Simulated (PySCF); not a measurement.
Isomers of C5H13N. Level of theory: PBE0-D3(BJ)/def2-SVP geometry optimisation, gas phase (PySCF 2.14.0). One conformer each; no zero-point energy, no entropy. No frequencies were run at this level. Point groups hold within 0.08 Å.

Question: Rank from lowest to highest electronic energy at this level (kcal/mol).
A. `[CH3:1][CH2:2][CH2:3][CH2:4][NH:5][CH3:6]` with C1–C2–C3–C4 179°, C2–C3–C4–N5 177°, C3–C4–N5–C6 180°
B. `[CH3:1][CH:2]([CH3:3])[CH2:4][CH2:5][NH2:6]` with C1–C2–C4–C5 173°, C2–C4–C5–N6 -173°, C4–C5–N6–H 180° and -63°

Answer: B (0.0), A (4.9).

| SMILES | E (Eh) | E rel (kcal/mol) | dipole (D) | point group | A, B, C (MHz) |
| --- | --- | --- | --- | --- | --- |
| CC(C)CCN | -252.63242 | 0.0 | 1.24 | C1 | 6788, 1729, 1487 |
| CCCCNC | -252.62454 | 4.9 | 0.83 | – | 15812, 1182, 1142 |

Q: How do the relative energies change in single points at PBE0/6-311+G(2d,p) (no added dispersion term) on the same geometries?

A: 
| SMILES | PBE0-D3(BJ)/def2-SVP (kcal/mol) | PBE0/6-311+G(2d,p) (kcal/mol) | shift |
| --- | --- | --- | --- |
| CC(C)CCN | 0.0 | 0.0 | 0.0 |
| CCCCNC | 4.9 | 6.0 | +1.1 |

Each column counts from its own lowest isomer. The order is unchanged; the largest shift is 1.1 kcal/mol.

Wall times with 19 atoms in the input: PBE0/6-311+G(2d,p) NMR shielding (2 runs), 31 to 37 s each; PBE0-D3(BJ)/def2-SVP geometry optimisation (2 runs), 34 to 68 s each. They ran on one thread of Arm Neoverse V1 (where recorded). Each time covers all that its run computed. Some hosts were shared, so the times are rough.
